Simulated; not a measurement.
in.yaml

```yaml
crystal:
  periodic: [false, false, false]
  atoms:
    - {symbol: Br, position_ang: [0.000000, 0.000000, 0.000000]}
    - {symbol: Mg, position_ang: [0.000000, 0.000000, 2.474900]}
basis:
  gaussian: {orbitals: aug-cc-pVDZ, fitting: {mean_field: def2-universal-jkfit}}
total_charge: -1
correlation: {active_space: {window: {electrons: 2, orbitals: 2}}}
magnetization: {spin_polarized: true, initial_magnetization: 0}
```

```sh
$ dft run in.yaml --threads 1 --pin off --events-out ev --progress --plain --max-ram 2393MiB
```

(1) How does this run end?

## Answers

(1) Refused. The input was made wrong on purpose (active space on unrestricted orbitals), so the run isn't a sound calculation of what was asked.
```
Error: invalid value for `correlation.active_space`: it starts from restricted Hartree–Fock orbitals; set hamiltonian.xc: hf without magnetization.spin_polarized
```

Run time: the calculation behind this (2 atoms in its input) lasted 0.03 s of wall time on one thread of Arm Neoverse V1. The host was shared with other jobs. The program was a development build.
